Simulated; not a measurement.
Reaction: C2H7O+ (SMILES C[OH+]C) → C2H7O+ (SMILES [OH2+]CC)
Each species at its own B3LYP-D3(BJ)/def2-TZVP minimum.

Total energies in hartree. UHF or UKS for unpaired electrons; spin-orbit terms are left out. Cores are frozen in correlated methods. No relativity.

```csv
species,HF/cc-pVTZ,CCSD(T)/cc-pVTZ,HF/cc-pVQZ,CCSD(T)/cc-pVQZ,CCSD(T)/cc-pVDZ,CCSDT(Q)/cc-pVDZ
1: C2H7O+ (SMILES C[OH+]C),-154.44921,-155.09317,-154.46016,-155.13980,-154.92578,-154.92741
2: C2H7O+ (SMILES CC[OH2+]),-154.45832,-155.10564,-154.46937,-155.15274,-154.93828,-154.93992
```

### Question
Work out the isomerisation energy (enthalpy at 298 K, B3LYP-D3(BJ) rigid-rotor harmonic-oscillator terms) in kcal/mol: take Hartree-Fock from cc-pVQZ, extrapolate the CCSD(T) correlation energy as X^-3 (X = 3, 4), and add CCSDT(Q) - CCSD(T) in cc-pVDZ. The further terms named in the bracket sum to -0.00090 hartree. 1 hartree = 627.51 kcal/mol.

### Answer

Species 1: correlation (64·(-0.67964) - 27·(-0.64396))/37 = -0.70568; step -0.00163; E1 = -154.46016 + (-0.70568) + (-0.00163) = -155.16747
Species 2: correlation (64·(-0.68337) - 27·(-0.64732))/37 = -0.70968; step -0.00164; E2 = -154.46937 + (-0.70968) + (-0.00164) = -155.18069
-1·E1 +1·E2 -0.00090 = -0.01412 hartree = -8.9 kcal/mol.
